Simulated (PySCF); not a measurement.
# Ways to converge the SCF of NH (triplet)

Do solver options change the result for NH (triplet), or only the number of cycles?

Computed with PySCF 2.14.0. Level: each script names its method and basis.

2 further runs of the same task are left out: 2 that didn't finish.

## 1. The starting structure

NH (triplet): 2 atoms, charge 0, spin multiplicity 3.

Bond lengths: H1–N2 0.975 Å.

## 2. The run that the others are compared with

Contents of input.py:

```python
from pyscf import gto, scf, mcscf

mol = gto.M(
    atom='H 0 0 0; N 0 0 0.975',
    basis='6-31+g*',
    charge=0,
    spin=2,
    verbose=4,
)
mf = scf.ROHF(mol)
mf.kernel()
mc = mcscf.CASSCF(mf, 6, 6)
mc.kernel()
mc.analyze()
mf.dip_moment()
print('orbital energies (hartree):', mf.mo_energy[..., max(0, mol.nelec[1]-3):mol.nelec[0]+3].round(4))
```

Launch:

```
$ OMP_NUM_THREADS=1 python input.py
```

The log of this run is left out.

In short: E(SCF) = -54.952024 Eh, 8 cycles, E(CAS) − E(SCF) = -0.03365 Eh, μ = 1.85 D (of the SCF density).

The bond length is a typed value, not an optimised one. The triplet is typed in the script; nothing here shows that it is the ground state.

## 3. Level shift 0.5 hartree

Edit 1 changes level shift: none → 0.5 hartree.

input.py: that of step 2 with these lines changed.

```diff
@@ -10,2 +10,3 @@
 mf = scf.ROHF(mol)
+mf.level_shift = 0.5
 mf.kernel()
```

Launch:

```
$ OMP_NUM_THREADS=1 python input.py
```

What it wrote:

```text
PySCF version 2.14.0

[INPUT] verbose = 4
[INPUT] num. atoms = 2
[INPUT] num. electrons = 8
[INPUT] charge = 0
[INPUT] spin (= nelec alpha-beta = 2S) = 2
[INPUT] symmetry False subgroup None
[INPUT] Mole.unit = angstrom
[INPUT] Symbol           X                Y                Z      unit          X                Y                Z       unit  Magmom
[INPUT]  1 H      0.000000000000   0.000000000000   0.000000000000 AA    0.000000000000   0.000000000000   0.000000000000 Bohr   0.0
[INPUT]  2 N      0.000000000000   0.000000000000   0.975000000000 AA    0.000000000000   0.000000000000   1.842482971451 Bohr   0.0

nuclear repulsion = 3.79922100147692
number of shells = 10
number of NR pGTOs = 35
number of NR cGTOs = 20
basis = 6-31+g*
ecp = {}

******** <class 'pyscf.scf.rohf.ROHF'> ********
method = ROHF
initial guess = minao
damping factor = 0
level_shift factor = 0.5
DIIS = <class 'pyscf.scf.diis.CDIIS'>
diis_start_cycle = 1
diis_space = 8
diis_damp = 0
SCF conv_tol = 1e-09
SCF conv_tol_grad = None
SCF max_cycles = 50
direct_scf = True
direct_scf_tol = 1e-13
num. doubly occ = 3  num. singly occ = 2
Set gradient conv threshold to 3.16228e-05
init E= -54.5325306481175
  HOMO = 0.0502750288792981  LUMO = 0.603463682236988  gap/eV = 15.05303
cycle= 1 E= -54.9272987653422  delta_E= -0.395  |g|= 0.256  |ddm|= 0.874
  HOMO = 0.00386664492551129  LUMO = 0.617279011131917  gap/eV = 16.69180
cycle= 2 E= -54.9500439083651  delta_E= -0.0227  |g|= 0.0665  |ddm|= 0.153
  HOMO = 0.0743590932565078  LUMO = 0.62814711928461  gap/eV = 15.06934
cycle= 3 E= -54.9515594546918  delta_E= -0.00152  |g|= 0.0254  |ddm|= 0.0524
  HOMO = 0.0691634785881892  LUMO = 0.628644198776235  gap/eV = 15.22425
cycle= 4 E= -54.9519124525439  delta_E= -0.000353  |g|= 0.0112  |ddm|= 0.0254
  HOMO = 0.0707774956550382  LUMO = 0.628385363630291  gap/eV = 15.17328
cycle= 5 E= -54.951997187162  delta_E= -8.47e-05  |g|= 0.00509  |ddm|= 0.0148
  HOMO = 0.0701517137155829  LUMO = 0.628263006108584  gap/eV = 15.18698
cycle= 6 E= -54.9520186520341  delta_E= -2.15e-05  |g|= 0.00226  |ddm|= 0.00862
  HOMO = 0.0702451291708274  LUMO = 0.628266635001386  gap/eV = 15.18454
cycle= 7 E= -54.9520230961323  delta_E= -4.44e-06  |g|= 0.00101  |ddm|= 0.00407
  HOMO = 0.0702058263022707  LUMO = 0.628250104215939  gap/eV = 15.18516
cycle= 8 E= -54.9520239919066  delta_E= -8.96e-07  |g|= 0.000425  |ddm|= 0.00185
  HOMO = 0.0702399850764561  LUMO = 0.628256228816785  gap/eV = 15.18440
cycle= 9 E= -54.9520241529043  delta_E= -1.61e-07  |g|= 0.000183  |ddm|= 0.000783
  HOMO = 0.0702310731207485  LUMO = 0.628254942683315  gap/eV = 15.18460
cycle= 10 E= -54.952024182478  delta_E= -2.96e-08  |g|= 7.67e-05  |ddm|= 0.000339
  HOMO = 0.0702354816394601  LUMO = 0.628255870545085  gap/eV = 15.18451
cycle= 11 E= -54.9520241876532  delta_E= -5.18e-09  |g|= 3.21e-05  |ddm|= 0.000143
  HOMO = 0.07023570344143  LUMO = 0.628255924472332  gap/eV = 15.18450
cycle= 12 E= -54.9520241885621  delta_E= -9.09e-10  |g|= 1.35e-05  |ddm|= 6.05e-05
  HOMO = -0.17976503402403  LUMO = 0.128256109374656  gap/eV = 8.38168
Extra cycle  E= -54.9520241887338  delta_E= -1.72e-10  |g|= 4.63e-06  |ddm|= 3.05e-05
converged SCF energy = -54.9520241887338

******** <class 'pyscf.mcscf.mc1step.CASSCF'> ********
CAS (4e+2e, 6o), ncore = 1, nvir = 13
max_cycle_macro = 50
max_cycle_micro = 4
conv_tol = 1e-07
conv_tol_grad = None
orbital rotation max_stepsize = 0.02
orbital rotation threshold for CI restart = 0.01
augmented hessian ah_max_cycle = 30
augmented hessian ah_conv_tol = 1e-12
augmented hessian ah_linear dependence = 1e-14
augmented hessian ah_level shift = 1e-08
augmented hessian ah_start_tol = 2.5
augmented hessian ah_start_cycle = 3
augmented hessian ah_grad_trust_region = 3
kf_trust_region = 3
kf_interval = 4
ci_response_space = 4
ci_grad_trust_region = 3
with_dep4 0
natorb = False
canonicalization = True
sorting_mo_energy = False
ao2mo_level = 2
internal_rotation = False
******** <class 'pyscf.fci.direct_spin1.FCISolver'> ********
max. cycles = 50
conv_tol = 1e-08
davidson only = False
linear dependence = 1e-12
level shift = 0.001
max iter space = 12
nroots = 1
pspace_size = 400
spin = None
CASCI E = -54.9532189037050  S^2 = 2.0000000
Set conv_tol_grad to 0.000316228
macro iter   1 ( 21 JK    4 micro), CASSCF E = -54.9615764802643  dE = -8.35757656e-03  S^2 = 2.0000000
               |grad[o]|=0.00487  |grad[c]|=0.0236  |ddm|=0.0138  |maxRot[o]|=0.305
macro iter   2 ( 21 JK    4 micro), CASSCF E = -54.9754806663813  dE = -1.39041861e-02  S^2 = 2.0000000
               |grad[o]|=0.0186  |grad[c]|=0.0192  |ddm|=0.0149  |maxRot[o]|=0.309
macro iter   3 ( 21 JK    4 micro), CASSCF E = -54.9832058518384  dE = -7.72518546e-03  S^2 = 2.0000000
               |grad[o]|=0.0165  |grad[c]|=0.0128  |ddm|=0.00581  |maxRot[o]|=0.291
macro iter   4 ( 21 JK    4 micro), CASSCF E = -54.9851399883604  dE = -1.93413652e-03  S^2 = 2.0000000
               |grad[o]|=0.0064  |grad[c]|=0.0106  |ddm|=0.00444  |maxRot[o]|=0.313
macro iter   5 ( 18 JK    4 micro), CASSCF E = -54.9856415921421  dE = -5.01603782e-04  S^2 = 2.0000000
               |grad[o]|=0.00294  |grad[c]|=0.00746  |ddm|=0.00394  |maxRot[o]|=0.257
macro iter   6 (  4 JK    1 micro), CASSCF E = -54.9856634164354  dE = -2.18242933e-05  S^2 = 2.0000000
               |grad[o]|=0.00102  |grad[c]|=0.00456  |ddm|=0.000806  |maxRot[o]|=0.0385
macro iter   7 (  7 JK    3 micro), CASSCF E = -54.9856731172350  dE = -9.70079961e-06  S^2 = 2.0000000
               |grad[o]|=0.000504  |grad[c]|=0.000864  |ddm|=0.000731  |maxRot[o]|=0.0406
macro iter   8 (  3 JK    1 micro), CASSCF E = -54.9856733749674  dE = -2.57732410e-07  S^2 = 2.0000000
               |grad[o]|=9.97e-05  |grad[c]|=0.000505  |ddm|=7.01e-05  |maxRot[o]|=0.00435
macro iter   9 (  3 JK    1 micro), CASSCF E = -54.9856734527302  dE = -7.77628202e-08  S^2 = 2.0000000
               |grad[o]|=4.52e-05  |grad[c]|=0.00029  |ddm|=4.21e-05  |maxRot[o]|=0.00232
1-step CASSCF converged in   9 macro (119 JK  26 micro) steps
CASSCF canonicalization
Density matrix diagonal elements [1.98856305 1.98385161 1.00000595 1.00023262 0.022969   0.00437776]
CASSCF energy = -54.9856734527302
CASCI E = -54.9856734527302  E(CI) = -12.9958502326044  S^2 = 2.0000000
Natural occ [1.99345124 1.97899654 1.00029012 1.         0.02293588 0.00432622]
Natural orbital (expansion on meta-Lowdin AOs) in CAS space
               #1        #2        #3        #4        #5
0 H 1s           0.19681  -0.58870  -0.00000  -0.00000   0.73391
0 H 2s          -0.03469   0.09391   0.00000  -0.00000  -0.13926
1 N 1s           0.04020   0.00169   0.00000   0.00000   0.00074
1 N 2s           0.93025  -0.12891   0.00000   0.00000  -0.33261
1 N 3s           0.02231   0.07929   0.00000  -0.00000  -0.12098
1 N 4s          -0.00766   0.01931  -0.00000  -0.00000  -0.05619
1 N 2px          0.00000   0.00000  -0.40033   0.91397  -0.00000
1 N 2py         -0.00000  -0.00000   0.91379   0.40041   0.00000
1 N 2pz          0.30313   0.78559   0.00000   0.00000   0.53628
1 N 3px          0.00000  -0.00000  -0.02419   0.05272   0.00000
1 N 3py         -0.00000   0.00000   0.05521   0.02310  -0.00000
1 N 3pz          0.02326  -0.01359  -0.00000  -0.00000  -0.06203
1 N 4px          0.00000   0.00000   0.00046  -0.00233  -0.00000
1 N 4py         -0.00000  -0.00000  -0.00106  -0.00102   0.00000
1 N 4pz          0.00771  -0.01457  -0.00000   0.00000   0.06217
1 N 3dxy        -0.00064  -0.00019  -0.00000   0.00000   0.00666
1 N 3dyz         0.00000   0.00000  -0.03028  -0.01271  -0.00000
1 N 3dz^2        0.00582  -0.06154  -0.00000  -0.00000   0.13479
1 N 3dxz        -0.00000  -0.00000   0.01326  -0.02901   0.00000
1 N 3dx2-y2     -0.00059  -0.00017  -0.00000  -0.00000   0.00614
               #6
0 H 1s          -0.00000
0 H 2s           0.00000
1 N 1s          -0.00000
1 N 2s           0.00000
1 N 3s          -0.00000
1 N 4s           0.00000
1 N 2px          0.02440
1 N 2py         -0.05571
1 N 2pz         -0.00000
1 N 3px         -0.22051
1 N 3py          0.50337
1 N 3pz         -0.00000
1 N 4px          0.00351
1 N 4py         -0.00802
1 N 4pz         -0.00000
1 N 3dxy        -0.00000
1 N 3dyz        -0.76318
1 N 3dz^2       -0.00000
1 N 3dxz         0.33433
1 N 3dx2-y2     -0.00000
<mo_coeff-mcscf|mo_coeff-hf>  1      1        0.99939235
<mo_coeff-mcscf|mo_coeff-hf>  2      2        0.99963323
<mo_coeff-mcscf|mo_coeff-hf>  3      3        0.99972828
<mo_coeff-mcscf|mo_coeff-hf>  4      4        0.99999065
<mo_coeff-mcscf|mo_coeff-hf>  5      5        0.99998698
<mo_coeff-mcscf|mo_coeff-hf>  6      10       0.71128980
<mo_coeff-mcscf|mo_coeff-hf>  6      14      -0.60279131
<mo_coeff-mcscf|mo_coeff-hf>  7      16      -0.80927194
<mo_coeff-mcscf|mo_coeff-hf>  8      6       -0.96260364
<mo_coeff-mcscf|mo_coeff-hf>  9      8        0.99999596
<mo_coeff-mcscf|mo_coeff-hf>  10     9        0.99683150
<mo_coeff-mcscf|mo_coeff-hf>  11     7       -0.94653061
<mo_coeff-mcscf|mo_coeff-hf>  12     10       0.64939212
<mo_coeff-mcscf|mo_coeff-hf>  12     14       0.68817094
<mo_coeff-mcscf|mo_coeff-hf>  13     11       0.99025906
<mo_coeff-mcscf|mo_coeff-hf>  14     12       0.63448975
<mo_coeff-mcscf|mo_coeff-hf>  14     13       0.77292782
<mo_coeff-mcscf|mo_coeff-hf>  15     12       0.66123907
<mo_coeff-mcscf|mo_coeff-hf>  15     13      -0.54280539
<mo_coeff-mcscf|mo_coeff-hf>  15     16       0.49120829
<mo_coeff-mcscf|mo_coeff-hf>  16     15       0.92396272
<mo_coeff-mcscf|mo_coeff-hf>  17     17       0.96886108
<mo_coeff-mcscf|mo_coeff-hf>  18     18       0.60958409
<mo_coeff-mcscf|mo_coeff-hf>  18     19       0.79266045
<mo_coeff-mcscf|mo_coeff-hf>  19     18       0.79269876
<mo_coeff-mcscf|mo_coeff-hf>  19     19      -0.60961355
<mo_coeff-mcscf|mo_coeff-hf>  20     20       0.99998247
** Largest CI components **
  [alpha occ-orbitals] [beta occ-orbitals]            CI coefficient
  [0 1 2 3]            [0 1]                           0.991511470540
 ** Mulliken pop on meta-lowdin orthogonal AOs  **
 ** Mulliken pop  **
pop of  0 H 1s            0.77556
pop of  0 H 2s            0.02030
pop of  1 N 1s            1.99998
pop of  1 N 2s            1.76321
pop of  1 N 3s            0.01379
pop of  1 N 4s            0.00093
pop of  1 N 2px           0.99566
pop of  1 N 2py           0.99559
pop of  1 N 2pz           1.41148
pop of  1 N 3px           0.00357
pop of  1 N 3py           0.00468
pop of  1 N 3pz           0.00153
pop of  1 N 4px           0.00001
pop of  1 N 4py           0.00000
pop of  1 N 4pz           0.00063
pop of  1 N 3dxy          0.00000
pop of  1 N 3dyz          0.00360
pop of  1 N 3dz^2         0.00798
pop of  1 N 3dxz          0.00150
pop of  1 N 3dx2-y2       0.00000
 ** Mulliken atomic charges  **
charge of    0H =      0.20414
charge of    1N =     -0.20414
Mulliken spin population analysis on meta-Lowdin AOs:
 ** Mulliken pop on meta-lowdin orthogonal AOs  **
 ** Mulliken pop  **
pop of  0 H 1s           -0.05637
pop of  0 H 2s           -0.00175
pop of  1 N 1s            0.00000
pop of  1 N 2s            0.03816
pop of  1 N 3s           -0.00067
pop of  1 N 4s           -0.00014
pop of  1 N 2px           0.99272
pop of  1 N 2py           0.99029
pop of  1 N 2pz           0.02679
pop of  1 N 3px           0.00349
pop of  1 N 3py           0.00427
pop of  1 N 3pz           0.00024
pop of  1 N 4px           0.00001
pop of  1 N 4py           0.00000
pop of  1 N 4pz          -0.00013
pop of  1 N 3dxy          0.00000
pop of  1 N 3dyz          0.00263
pop of  1 N 3dz^2        -0.00087
pop of  1 N 3dxz          0.00131
pop of  1 N 3dx2-y2       0.00000
 ** Mulliken atomic charges  **
charge of    0H =      1.05812
charge of    1N =      4.94188
spop of 0 H 1s         -0.05637
spop of 0 H 2s         -0.00175
spop of 1 N 1s          0.00000
spop of 1 N 2s          0.03816
spop of 1 N 3s         -0.00067
spop of 1 N 4s         -0.00014
spop of 1 N 2px         0.99272
spop of 1 N 2py         0.99029
spop of 1 N 2pz         0.02679
spop of 1 N 3px         0.00349
spop of 1 N 3py         0.00427
spop of 1 N 3pz         0.00024
spop of 1 N 4px         0.00001
spop of 1 N 4py         0.00000
spop of 1 N 4pz        -0.00013
spop of 1 N 3dxy        0.00000
spop of 1 N 3dyz        0.00263
spop of 1 N 3dz^2      -0.00087
spop of 1 N 3dxz        0.00131
spop of 1 N 3dx2-y2     0.00000
Mulliken atomic spins:
spin of  0H =     -0.05812
spin of  1N =      2.05812
Dipole moment(X, Y, Z, Debye):  0.00000, -0.00000, -1.84731
orbital energies (hartree): [-15.6128  -1.0669  -0.5606  -0.1798  -0.1798   0.1283   0.1902   0.1902]
```

Run time: 1 s. Hardware: 1 thread of Intel Xeon 6975P-C, shared host.

Result: E(SCF) = -54.952024 Eh (no change), 12 cycles, E(CAS) − E(SCF) = -0.03365 Eh, μ = 1.85 D (of the SCF density).

Natural occupations of the active orbitals: 1.99, 1.98, 1.00, 1.00, 0.02, 0.00. All lie within 0.1 of a whole number.

(Part 1 of 3 ends here.)
